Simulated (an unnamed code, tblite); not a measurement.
Elastic constant C12 (GPa) of a set of tetrahedrally bonded semiconductors and semimetals (20 solids), computed with GFN2-xTB tight binding with its D4 term, in tblite, supercell at the zone centre, Fermi filling at 1000 K (free energies), no spin polarisation (tblite) and with PBE (plane waves, PAW; the unnamed code). The set holds measured phases with no doubt noted on the run or the magnetic state but for the caveats below. 6 more of the class have both values but aren't in it, for one of these reasons: built or high-temperature cells, doubts on the run or the magnetic state, unlike cells, values of zero, layered or molecular crystals. Solids without a value at one level (not run, failed, or a magnetic order lost), or held back for tests, aren't counted.

All rows, in order of the shift (worked out from unrounded values):

```tsv
solid	GFN2-xTB	PBE	shift (%)
diamond	266	125	-53
diamond-structure Si	104	56.7	-45
2H-SiC	184	102	-45
zinc-blende AgI (metastable phase)	31.0	23.8	-23
zinc-blende BP	93.1	73.3	-21
zinc-blende CuI	39.3	33.1	-15.9
zinc-blende AlAs	57.4	48.9	-14.9
wurtzite BN (high-pressure phase)	145	129	-11.1
zinc-blende AlP	68.2	61.3	-10.2
cubic BN	178	169	-5.3
zinc-blende CuCl	41.3	44.6	+7.9
zinc-blende InP	41.1	45.8	+11.5
zinc-blende CdTe	26.2	29.7	+13.2
zinc-blende BAs	55.2	63.6	+15.2
zinc-blende GaP	41.4	52.5	+27
zinc-blende GaAs	32.2	41.6	+29
zinc-blende GaN (metastable phase)	101	131	+31
zinc-blende ZnS	36.6	55.8	+52
zinc-blende ZnSe	24.2	45.1	+87
zinc-blende CdSe	18.2	39.0	+115
```

The shift from GFN2-xTB to PBE has a median of +1.3 %, and eight in ten lie between -45 % and +56 %; PBE is the larger in 10 and the smaller in 10 of 20. Each level is at its own cell, so the shift holds the change of volume too.

The unnamed code's runs of these crystals have no spin polarisation.

Spin–orbit coupling is left out, also for the solids with elements from indium on (zinc-blende InP, zinc-blende CuI, zinc-blende AgI, zinc-blende CdTe); its size isn't shown.

Each level is taken at its own relaxed cell, except that GFN2-xTB's zinc-blende CuI was run at an unrelaxed starting cell, so its C12 holds some residual strain. Caveats: the method was fitted mainly to molecules (GFN2-xTB: zinc-blende InP, 2H-SiC, zinc-blende GaAs, zinc-blende BAs, zinc-blende BP, zinc-blende CuI and 14 more); the run uses a supercell at the zone centre in place of a k mesh (GFN2-xTB: zinc-blende InP, 2H-SiC, zinc-blende GaAs, zinc-blende BAs, zinc-blende BP, zinc-blende CuI and 14 more). The unnamed code's density-functional and Hartree–Fock values are scalar-relativistic unless marked +SOC, with PAW data made under PBE.
